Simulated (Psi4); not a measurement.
# B3LYP/6-31G(d) (Cartesian functions) run of C2H4Si (Si(CCH)H3), part 2 of 2

Psi4 1.11.

### Step 3. The distorted shape: a single-point energy at B3LYP/6-31G(d) (Cartesian functions)

Contents of input.in:

```
memory 1.6 GB

molecule {
  0 1
  Si    -0.419808     0.001724    -0.957087
  C     -0.427448     0.000004     0.891243
  C     -0.418498    -0.006116     2.093333
  H     -0.412248    -0.010656     3.145753
  H      1.393830     0.007600    -1.537640
  H     -1.117278     1.205134    -1.415257
  H     -1.109528    -1.205836    -1.416577
  symmetry c1
}

set {
  basis 6-31G*
  reference rks
  puream false
  e_convergence 1e-09
  d_convergence 1e-08
  scf_type pk
  dft_radial_points 99
  dft_spherical_points 590
}

e_tot, wfn = energy('b3lyp', return_wfn=True)
oeprop(wfn, 'DIPOLE', 'MULLIKEN_CHARGES', 'QUADRUPOLE')
```

The run is started by

```sh
psi4 -n 1 input.in input.out
```

input.out:

```text
Psi4 1.11 release

  Memory set to   1.490 GiB by Python driver.

   => Loading Basis Set <=

    Name: 6-31G*
    Role: ORBITAL
    Keyword: BASIS

         ---------------------------------------------------------
                                   SCF
                              RKS Reference
                        1 Threads,   1525 MiB Core
         ---------------------------------------------------------

  ==> Geometry <==

    Molecular point group: c1
    Full point group: C1

    Geometry (in Angstrom), charge = 0, multiplicity = 1:

       Center              X                  Y                   Z               Mass
    ------------   -----------------  -----------------  -----------------  -----------------
         SI          -0.006453411367     0.002239981077    -1.096446217787    27.976926534650
         C           -0.014093411367     0.000519981077     0.751883782213    12.000000000000
         C           -0.005143411367    -0.005600018923     1.953973782213    12.000000000000
         H            0.001106588633    -0.010140018923     3.006393782213     1.007825032230
         H            1.807184588633     0.008115981077    -1.676999217787     1.007825032230
         H           -0.703923411367     1.205649981077    -1.554616217787     1.007825032230
         H           -0.696173411367    -1.205320018923    -1.555936217787     1.007825032230

  Running in c1 symmetry.

  Rotational constants: A =      2.34000  B =      0.15905  C =      0.15705 [cm^-1]
  Rotational constants: A =  70151.46332  B =   4768.12993  C =   4708.35451 [MHz]
  Nuclear repulsion =   81.502679379850335

  Charge       = 0
  Multiplicity = 1
  Electrons    = 30
  Nalpha       = 15
  Nbeta        = 15

  ==> Algorithm <==

  SCF Algorithm Type is PK.
  DIIS enabled.
  MOM disabled.
  Fractional occupation disabled.
  Guess Type is SAD.
  Energy threshold   = 1.00e-09
  Density threshold  = 1.00e-08
  Integral threshold = 1.00e-12

  ==> Primary Basis <==

  Basis Set: 6-31G*
    Blend: 6-31G*
    Number of shells: 28
    Number of basis functions: 57
    Number of Cartesian functions: 57
    Spherical Harmonics?: false
    Max angular momentum: 2

  ==> DFT Potential <==

   => LibXC <=

    Version 7.1.2

   => Composite Functional: B3LYP <=

    B3LYP Hyb-GGA Exchange-Correlation Functional

    Deriv               =              1
    GGA                 =           TRUE
    Meta                =          FALSE

    Exchange Hybrid     =           TRUE
    MP2 Hybrid          =          FALSE

   => Exchange Functionals <=

    0.0800   Slater exchange
    0.7200         Becke 88

   => Exact (HF) Exchange <=

    0.2000               HF

   => Correlation Functionals <=

    0.1900   Vosko, Wilk & Nusair (VWN5_RPA)
    0.8100   Lee, Yang & Parr

   => LibXC Density Thresholds  <==

    XC_HYB_GGA_XC_B3LYP:  1.00E-15

   => Molecular Quadrature <=

    Radial Scheme          =       TREUTLER
    Pruning Scheme         =           NONE
    Nuclear Scheme         =       TREUTLER

    Blocking Scheme        =         OCTREE
    BS radius alpha        =              1
    Pruning alpha          =              1
    Radial Points          =             99
    Spherical Points       =            590
    Total Points           =         390928
    Total Blocks           =           2879
    Max Points             =            256
    Max Functions          =             56
    Weights Tolerance      =       1.00E-15

  ==> Integral Setup <==

  Using in-core PK algorithm.
   Calculation information:
      Number of atoms:                   7
      Number of AO shells:              28
      Number of primitives:             73
      Number of atomic orbitals:        57
      Number of basis functions:        57

      Integral cutoff                 1.00e-12
      Number of threads:                 1

  Performing in-core PK
  Using 2734062 doubles for integral storage.
  We computed 77058 shell quartets total.
  Whereas there are 82621 unique shell quartets.

  ==> DiskJK: Disk-Based J/K Matrices <==

    J tasked:                  Yes
    K tasked:                  Yes
    wK tasked:                  No
    Memory [MiB]:              594
    Schwarz Cutoff:          1E-12

  Cached 100.0% of DFT collocation blocks in 0.537 [GiB].

  Minimum eigenvalue in the overlap matrix is 8.5550017305E-04.
  Reciprocal condition number of the overlap matrix is 1.4239217218E-04.
    Using symmetric orthogonalization.

  ==> Pre-Iterations <==

  SCF Guess: Superposition of Atomic Densities via on-the-fly atomic UHF (no occupation information).

   -------------------------
    Irrep   Nso     Nmo
   -------------------------
     A         57      57
   -------------------------
    Total      57      57
   -------------------------

  ==> Iterations <==

                        Total Energy        Delta E     RMS |[F,P]|

   @RKS iter SAD:  -367.29393426700705   -3.67294e+02   0.00000e+00
   @RKS iter   1:  -367.82602397978292   -5.32090e-01   9.46759e-03 ADIIS/DIIS
   @RKS iter   2:  -367.76588940481389    6.01346e-02   1.08001e-02 ADIIS/DIIS
   @RKS iter   3:  -367.99400677818915   -2.28117e-01   2.49038e-03 ADIIS/DIIS
   @RKS iter   4:  -368.00172697728721   -7.72020e-03   1.22503e-03 ADIIS/DIIS
   @RKS iter   5:  -368.00430896515888   -2.58199e-03   1.60638e-04 ADIIS/DIIS
   @RKS iter   6:  -368.00436698079181   -5.80156e-05   3.04717e-05 DIIS
   @RKS iter   7:  -368.00436970471196   -2.72392e-06   4.52649e-06 DIIS
   @RKS iter   8:  -368.00436975508887   -5.03769e-08   8.20901e-07 DIIS
   @RKS iter   9:  -368.00436975702098   -1.93211e-09   1.13160e-07 DIIS
   @RKS iter  10:  -368.00436975705293   -3.19460e-11   1.19554e-08 DIIS
   @RKS iter  11:  -368.00436975705350   -5.68434e-13   1.85293e-09 DIIS
  Energy and wave function converged.

  ==> Post-Iterations <==

   Electrons on quadrature grid:
      Ntotal   =   29.9999998276 ; deviation = -1.724e-07

    Orbital Energies [Eh]
    ---------------------

    Doubly Occupied:

       1A    -66.166754     2A    -10.197164     3A    -10.181591
       4A     -5.313521     5A     -3.672717     6A     -3.672043
       7A     -3.671296     8A     -0.749216     9A     -0.582029
      10A     -0.528287    11A     -0.401549    12A     -0.374822
      13A     -0.330635    14A     -0.286774    15A     -0.280852

    Virtual:

      16A     -0.022019    17A      0.009550    18A      0.030738
      19A      0.069619    20A      0.113610    21A      0.119400
      22A      0.133614    23A      0.174698    24A      0.227674
      25A      0.245645    26A      0.284960    27A      0.459048
      28A      0.529074    29A      0.529406    30A      0.584710
      31A      0.593042    32A      0.658563    33A      0.662382
      34A      0.690491    35A      0.762858    36A      0.776564
      37A      0.779703    38A      0.905655    39A      0.914120
      40A      1.036369    41A      1.061275    42A      1.143968
      43A      1.258081    44A      1.527277    45A      1.542730
      46A      1.544101    47A      1.560432    48A      1.561896
      49A      1.939449    50A      1.940456    51A      2.415579
      52A      2.516365    53A      2.516719    54A      2.900496
      55A      3.212708    56A      4.172974    57A      4.330005

    Final Occupation by Irrep:
              A
    DOCC [    15 ]
    NA   [    15 ]
    NB   [    15 ]

  @RKS Final Energy:  -368.00436975705350

   => Energetics <=

    Nuclear Repulsion Energy =             81.5026793798503348
    One-Electron Energy =                -667.0778972568897416
    Two-Electron Energy =                 244.2997913405150996
    DFT Exchange-Correlation Energy =     -26.7289432205290893
    Empirical Dispersion Energy =           0.0000000000000000
    VV10 Nonlocal Energy =                  0.0000000000000000
    Total Energy =                       -368.0043697570534960

Computation Completed

Properties will be evaluated at   0.000000,   0.000000,   0.000000 [a0]

Properties computed using the SCF density matrix

 Multipole Moments:

 ------------------------------------------------------------------------------------
     Multipole            Electronic (a.u.)      Nuclear  (a.u.)        Total (a.u.)
 ------------------------------------------------------------------------------------

 L = 1.  Multiply by 2.5417464519 to convert [e a0] to [Debye]
 Dipole X            :         -0.6353324            0.3825291           -0.2528034
 Dipole Y            :         -0.0009132           -0.0015393           -0.0024525
 Dipole Z            :          1.9077197           -1.6936851            0.2140347
 Magnitude           :                                                    0.3312498

 ------------------------------------------------------------------------------------

	total time  =          6 seconds =       0.10 minutes

Properties will be evaluated at   0.000000,   0.000000,   0.000000 [a0]
OEProp: No title given, name of density matrix used for the following properties is 'SCF density'

 Multipole Moments:

 ------------------------------------------------------------------------------------
     Multipole            Electronic (a.u.)      Nuclear  (a.u.)        Total (a.u.)
 ------------------------------------------------------------------------------------

 L = 1.  Multiply by 2.5417464519 to convert [e a0] to [Debye]
 Dipole X            :         -0.6353324            0.3825291           -0.2528034
 Dipole Y            :         -0.0009132           -0.0015393           -0.0024525
 Dipole Z            :          1.9077197           -1.6936851            0.2140347
 Magnitude           :                                                    0.3312498

 L = 2.  Multiply by 1.3450342976 to convert [e a0^2] to [Debye ang]
 Quadrupole XX       :        -36.2353432           15.1699422          -21.0654010
 Quadrupole XY       :         -0.0214306            0.0178869           -0.0035437
 Quadrupole XZ       :          3.9851065           -3.1232778            0.8618288
 Quadrupole YY       :        -30.7086572           10.3804317          -20.3282255
 Quadrupole YZ       :          0.4854542           -0.5024829           -0.0170287
 Quadrupole ZZ       :       -229.2990685          213.6185125          -15.6805560
 Traceless XX        :         62.5123464          -64.5530199           -2.0406735
 Traceless YY        :         68.0390324          -69.3425304           -1.3034980
 Traceless ZZ        :       -130.5513789          133.8955503            3.3441715

 ------------------------------------------------------------------------------------
  Mulliken Charges: (a.u.)
   Center  Symbol    Alpha    Beta     Spin     Total
       1    SI     6.85903  6.85903  0.00000  0.28194
       2     C     3.07088  3.07088  0.00000 -0.14177
       3     C     3.06836  3.06836  0.00000 -0.13672
       4     H     0.40471  0.40471  0.00000  0.19057
       5     H     0.54921  0.54921  0.00000 -0.09841
       6     H     0.52391  0.52391  0.00000 -0.04781
       7     H     0.52391  0.52391  0.00000 -0.04781

   Total alpha = 15.00000, Total beta = 15.00000, Total charge = -0.00000

    Psi4 run time: 0:00:05.76
```

Run time: 6.9 s. Hardware: 1 thread of Intel Xeon 6975P-C (Granite Rapids), shared host; peak memory 0.8 GiB.

### Step 4. What came out

The summary covers parts 1 to 2.

Level: B3LYP/6-31G* (Cartesian functions).

| quantity | value |
| --- | --- |
| first shape: total energy | -368.03795 Eh |
| first shape: dipole moment | 0.18 D |
| first shape: HOMO energy | -7.64 eV |
| first shape: LUMO energy | 0.39 eV |
| first shape: HOMO–LUMO gap | 8.04 eV |
| first shape: largest force on an atom | 1.594 eV/Å |
| distorted shape: total energy | -368.00437 Eh |
| distorted shape: dipole moment | 0.84 D |
| distorted shape: HOMO energy | -7.64 eV |
| distorted shape: LUMO energy | -0.60 eV |
| distorted shape: HOMO–LUMO gap | 7.04 eV |
| energy change with the Si1–H5 bond stretched from 1.465 to 1.904 Å | 0.914 eV |

In words: With the Si1–H5 bond stretched from 1.465 to 1.904 Å the energy rises by 0.91 eV (21.1 kcal/mol). The first shape isn't relaxed at this level, so the change isn't measured from a minimum. The largest force (first shape) is 1.59 eV/Å: the shape isn't a stationary point for this species at this level.
